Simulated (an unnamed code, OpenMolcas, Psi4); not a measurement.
**A ladder of methods for C3H4F2 (SMILES C/C(F)=C\F)**

C3H4F2: 9 atoms, total charge 0, spin state singlet. SMILES: `C/C(F)=C\F`. Geometry: relaxed at PBE0-D4/def2-TZVP.

```xyz
9

C    -0.0836   -0.9056   -0.7071
C     0.4636    0.1938    0.1109
F     1.8039    0.3066    0.0672
C    -0.1908    1.0618    0.8647
F    -1.5259    1.0182    0.9628
H    -1.1689   -0.9341   -0.6233
H     0.3243   -1.8647   -0.3768
H     0.1890   -0.7701   -1.7573
H     0.2769    1.8479    1.4419
```

Each level gives the energy change with the C2–C4 bond stretched from 1.323 to 1.521 Å (eV). The values are calculated.

```json
{"level": "r2SCAN/6-31G* (spherical functions) (restricted)", "kind": "meta-GGA", "program": "OpenMolcas", "value (eV)": "0.76"}
{"level": "B3LYP/6-31G* (spherical functions) (restricted)", "kind": "global hybrid", "program": "unnamed code", "value (eV)": "0.79"}
{"level": "M06-2X/6-31G* (spherical functions) (restricted)", "kind": "hybrid meta-GGA", "program": "OpenMolcas", "value (eV)": "0.90"}
{"level": "r2SCAN0/6-31G* (spherical functions) (restricted)", "kind": "hybrid meta-GGA", "program": "unnamed code", "value (eV)": "0.91"}
{"level": "B3LYP/6-31G* (Cartesian functions) (restricted)", "kind": "global hybrid", "program": "OpenMolcas", "value (eV)": "0.79"}
{"level": "CAM-B3LYP/6-31G* (spherical functions) (restricted)", "kind": "range-separated hybrid", "program": "unnamed code", "value (eV)": "0.90"}
{"level": "PBE-QIDH/6-31G* (spherical functions) (restricted)", "kind": "double hybrid", "program": "unnamed code", "value (eV)": "0.91"}
{"level": "CCSD/6-31G* (spherical functions) (restricted)", "kind": "coupled cluster or CI", "program": "Psi4", "value (eV)": "0.80"}
```

The first shape isn't each level's own minimum. The values span 0.76 to 0.91 eV.

Wall times with 9 atoms in the input: unnamed code (8 runs), 6.6 to 13 s each. They ran on one thread of various AMD EPYC, Arm Neoverse and Intel Xeon processors. Each time covers all that its run computed. The hosts were shared, so the times are rough. The unnamed code was a development build.
